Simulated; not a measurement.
Born–Oppenheimer molecular dynamics of BH₄NO (7 atoms, charge 0, multiplicity 1). It starts from a relaxed structure.

Computed with RKS r2SCAN-D4/def2-SVP.

```
ensemble        : NVT, Nosé–Hoover chain
time step       : 0.5 fs
steps asked     : 150
set temperature : 400 K
thermostat      : time constant 100 fs, chain length 3 (defaults)
seed            : 729094
```

Frames 1 fs apart, positions in Å, forces in eV/Å.

Velocities at 35 fs (Å/ps):

```
B -0.41 -2.38 -6.88
N -0.38 0.14 2.53
H 15.46 17.80 4.17
H -1.68 -5.75 4.03
O -0.73 0.47 -0.07
H 27.38 8.98 16.02
H -19.94 -4.93 15.67
```

```xyz
7
Properties=species:S:1:pos:R:3:forces:R:3 time_fs=35 energy_less_start_eV=0.108 T=247
B 0.084 -0.231 0.150 0.79 0.54 0.63
N -0.030 0.066 1.541 -0.24 -0.37 -0.24
H -0.960 0.171 1.974 0.92 -0.18 -0.19
H 0.774 0.024 2.184 -0.64 0.20 -0.42
O 1.375 -0.296 -0.406 -1.40 0.02 1.37
H 1.287 -0.385 -1.341 0.12 -0.20 -1.14
H -0.959 -0.334 -0.492 0.45 0.00 -0.01
7
Properties=species:S:1:pos:R:3:forces:R:3 time_fs=36 energy_less_start_eV=0.128 T=218
B 0.084 -0.233 0.143 0.58 0.60 1.00
N -0.030 0.066 1.543 0.31 -0.48 -0.79
H -0.940 0.188 1.977 0.29 -0.15 0.03
H 0.770 0.019 2.186 -0.50 0.21 -0.37
O 1.374 -0.295 -0.405 -1.31 0.08 2.06
H 1.315 -0.377 -1.332 0.04 -0.27 -1.86
H -0.977 -0.339 -0.476 0.58 0.01 -0.07
7
Properties=species:S:1:pos:R:3:forces:R:3 time_fs=37 energy_less_start_eV=0.130 T=216
B 0.085 -0.234 0.138 0.37 0.64 1.30
N -0.030 0.065 1.545 0.80 -0.59 -1.48
H -0.918 0.204 1.981 -0.47 -0.07 0.30
H 0.760 0.016 2.185 -0.15 0.20 -0.17
O 1.372 -0.295 -0.404 -1.22 0.03 1.56
H 1.343 -0.371 -1.340 0.02 -0.23 -1.36
H -0.989 -0.344 -0.462 0.64 0.02 -0.15
7
Properties=species:S:1:pos:R:3:forces:R:3 time_fs=38 energy_less_start_eV=0.137 T=205
B 0.086 -0.235 0.133 0.19 0.67 1.52
N -0.030 0.065 1.546 0.95 -0.67 -2.03
H -0.901 0.219 1.988 -1.00 0.00 0.46
H 0.750 0.015 2.182 0.30 0.17 0.11
O 1.370 -0.294 -0.401 -1.01 -0.08 0.26
H 1.371 -0.368 -1.360 -0.05 -0.13 -0.07
H -0.995 -0.349 -0.448 0.62 0.02 -0.24
7
Properties=species:S:1:pos:R:3:forces:R:3 time_fs=39 energy_less_start_eV=0.164 T=164
B 0.086 -0.236 0.130 0.05 0.67 1.66
N -0.029 0.064 1.545 0.64 -0.63 -2.17
H -0.892 0.234 1.998 -0.99 -0.01 0.35
H 0.742 0.016 2.180 0.65 0.15 0.31
O 1.366 -0.294 -0.399 -0.69 -0.16 -0.95
H 1.400 -0.366 -1.381 -0.19 -0.04 1.14
H -0.996 -0.353 -0.437 0.53 0.02 -0.34
7
Properties=species:S:1:pos:R:3:forces:R:3 time_fs=40 energy_less_start_eV=0.185 T=133
B 0.087 -0.236 0.128 -0.03 0.66 1.72
N -0.028 0.062 1.543 0.10 -0.49 -1.76
H -0.893 0.248 2.012 -0.49 -0.13 0.00
H 0.740 0.018 2.180 0.73 0.15 0.30
O 1.363 -0.293 -0.396 -0.34 -0.20 -1.57
H 1.426 -0.364 -1.391 -0.36 -0.01 1.76
H -0.991 -0.357 -0.429 0.39 0.02 -0.44
7
Properties=species:S:1:pos:R:3:forces:R:3 time_fs=41 energy_less_start_eV=0.180 T=141
B 0.088 -0.235 0.128 -0.05 0.63 1.69
N -0.026 0.060 1.540 -0.31 -0.30 -0.98
H -0.898 0.262 2.026 0.16 -0.29 -0.43
H 0.745 0.022 2.184 0.51 0.16 0.07
O 1.359 -0.293 -0.395 -0.06 -0.18 -1.49
H 1.449 -0.363 -1.385 -0.47 -0.02 1.67
H -0.982 -0.361 -0.425 0.22 0.02 -0.53
7
Properties=species:S:1:pos:R:3:forces:R:3 time_fs=42 energy_less_start_eV=0.163 T=168
B 0.089 -0.234 0.129 -0.03 0.57 1.57
N -0.025 0.058 1.536 -0.41 -0.14 -0.14
H -0.902 0.273 2.036 0.63 -0.43 -0.74
H 0.755 0.027 2.188 0.12 0.17 -0.29
O 1.355 -0.293 -0.395 0.10 -0.12 -0.69
H 1.467 -0.362 -1.364 -0.47 -0.08 0.86
H -0.971 -0.365 -0.427 0.06 0.01 -0.58
7
Properties=species:S:1:pos:R:3:forces:R:3 time_fs=43 energy_less_start_eV=0.160 T=173
B 0.090 -0.232 0.132 -0.02 0.50 1.35
N -0.024 0.055 1.532 -0.23 -0.03 0.50
H -0.900 0.280 2.039 0.77 -0.48 -0.84
H 0.766 0.034 2.190 -0.24 0.17 -0.60
O 1.351 -0.293 -0.395 0.11 0.00 0.68
H 1.482 -0.361 -1.335 -0.34 -0.18 -0.51
H -0.960 -0.369 -0.434 -0.05 0.02 -0.58
7
Properties=species:S:1:pos:R:3:forces:R:3 time_fs=44 energy_less_start_eV=0.171 T=157
B 0.091 -0.229 0.136 -0.05 0.41 1.01
N -0.023 0.053 1.528 0.13 0.00 0.78
H -0.891 0.282 2.034 0.55 -0.43 -0.72
H 0.775 0.042 2.186 -0.42 0.16 -0.75
O 1.347 -0.293 -0.395 0.07 0.11 1.99
H 1.493 -0.362 -1.310 -0.17 -0.28 -1.80
H -0.949 -0.373 -0.446 -0.10 0.04 -0.52
7
Properties=species:S:1:pos:R:3:forces:R:3 time_fs=45 energy_less_start_eV=0.156 T=181
B 0.092 -0.227 0.141 -0.16 0.29 0.57
N -0.022 0.051 1.525 0.55 -0.05 0.67
H -0.877 0.280 2.023 0.01 -0.29 -0.38
H 0.780 0.052 2.174 -0.37 0.14 -0.69
O 1.343 -0.292 -0.393 0.21 0.16 2.26
H 1.502 -0.366 -1.302 -0.15 -0.31 -2.04
H -0.939 -0.376 -0.463 -0.08 0.06 -0.39
7
Properties=species:S:1:pos:R:3:forces:R:3 time_fs=46 energy_less_start_eV=0.119 T=238
B 0.093 -0.224 0.146 -0.34 0.16 0.05
N -0.021 0.049 1.522 0.89 -0.15 0.29
H -0.863 0.276 2.007 -0.67 -0.10 0.05
H 0.781 0.063 2.157 -0.11 0.13 -0.42
O 1.339 -0.292 -0.390 0.61 0.09 1.25
H 1.510 -0.373 -1.312 -0.36 -0.22 -1.01
H -0.929 -0.379 -0.484 -0.02 0.10 -0.21
```

Of the whole run (75 fs, mean temperature of the second half 210 K): The conserved energy stayed within 0.31 meV per atom of its start (net change 0.26 meV per atom), so the integration is sound. The mean temperature of the second half is 48 % below the set value. A run of 0.075 ps of so small a system gives no equilibrium averages.

Time of the run: 5.2 min on 1 thread of Arm Neoverse V1 (shared host), peak memory 0.11 GiB.
